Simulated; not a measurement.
The gradient vanishes at this geometry of hydrogen cyanide (point group Cs).

```xyz
3

C     -0.0725     0.2290    -0.3093
N      1.0745    -0.1030     0.1327
H     -1.0019    -0.1260     0.1765
```
Charge 0, spin multiplicity 3.

Q: Minimum or saddle, according to CAM-B3LYP/def2-TZVP, unrestricted?

A: Minimum. Harmonic wavenumbers (cm⁻¹): 1034, 1685, 2891. At this level the state lies 454.1 kJ/mol above the end found at multiplicity 1. At this point <S²> = 2.00.
